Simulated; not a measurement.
Isomers of C$_{3}$H$_{3}$F$_{2}$N, relaxed with PBE0-D4/def2-TZVP; electronic energies, one conformer each and not always the lowest. Functionals use def2-TZVPP; CBS adds triple-zeta CCSD(T) − MP2 to the MP2 limit of def2-TZVPP and def2-QZVPP.

Order them by energy at frozen-core CCSD(T)/CBS, lowest first. (Best estimate.)
A. `N=C1[C@@H](F)[C@@H]1F`
B. `FCC1=C(F)N1`
C. `FC1(F)CC=N1`
D. `FCC1(F)C=N1`
E. `NC=C=C(F)F`

C (0.0 kcal/mol), E (18.8 kcal/mol), D (23.0 kcal/mol), A (34.5 kcal/mol), B (65.5 kcal/mol).

How do PBE-D4, HF/CBS(def2), B2PLYP, PBE0-D4 place them (kcal/mol, against `FC1(F)CC=N1`)? (Best estimate.)

The calculation gave: 
| isomer | PBE-D4 | HF/CBS(def2) | B2PLYP | PBE0-D4 |
| --- | --- | --- | --- | --- |
| `FCC1(F)C=N1` | 21.8 | 24.1 | 21.6 | 23.4 |
| `NC=C=C(F)F` | 10.5 | 20.1 | 13.5 | 15.1 |
| `FCC1=C(F)N1` | 58.2 | 72.2 | 62.4 | 63.3 |
| `N=C1[C@@H](F)[C@@H]1F` | 29.0 | 36.0 | 31.8 | 31.7 |

Wall times of runs on species here (9 atoms): PBE-D4/def2-TZVPP single point (5 runs), 1.6 to 3.3 s each; CCSD(T)/def2-TZVPP single point (5 runs), 1.8 to 3.7 min each. They ran on 4 threads of various Arm Neoverse processors. The hosts were shared, so the times are rough. The program was a development build.
